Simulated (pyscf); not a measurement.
Optimised with ωB97X-D3(BJ)/def2-SVP in PySCF.

### Question
Estimate by transition-state theory (the high-pressure limit) the rate constant of ketene (H₂C=C=O) + hydrogen (H₂) → H₃C–C:–OH [singlet] (singlet surface; H–H broken, C–H, H–O formed) at 900 K, with ωB97M-D3(BJ)/def2-TZVP energies (ideal gas, 1 atm, RRHO with modes under 100 cm⁻¹ raised to 100, one conformer, R ln 2 for chiral ones without a mode under 150 cm⁻¹; no tunnelling).

### Answer
The electronic barrier is 57.7 kcal/mol and the thermal terms add +27.6, so ΔG‡ = 85.3 kcal/mol. With k_BT/h = 1.88e+13 s⁻¹ and RT = 1.788 kcal/mol, and a volume of 1.23e-19 cm³ per molecule at 1 atm, k = 4.5e-27 cm³ molecule⁻¹ s⁻¹. The product is born with the 42 kcal/mol of the reverse barrier and needs collisions to keep. Wigner's tunnelling factor for 1588i cm⁻¹ would be 1.27. A shift of 1 kcal/mol in the barrier changes k by a factor 1.7. On the product side the descent ends in a point that may be a rotor saddle (no frequency run), 3.8 kcal/mol over the lowest minimum found and 40.3 kcal/mol under the saddle at ωB97X-D3(BJ)/def2-TZVP. The same reactants have a lower exit, to H₃C–CH=O (barrier +50.9 kcal/mol at ωB97M-D3(BJ)/def2-TZVP, against +57.7 kcal/mol here). H₃C–C:–OH [singlet] lies 49.7 kcal/mol over its isomer H₃C–CH=O (electronic energy, ωB97M-D3(BJ)/def2-TZVP). This is the saddle that the search found; another between the same sides may lie lower.
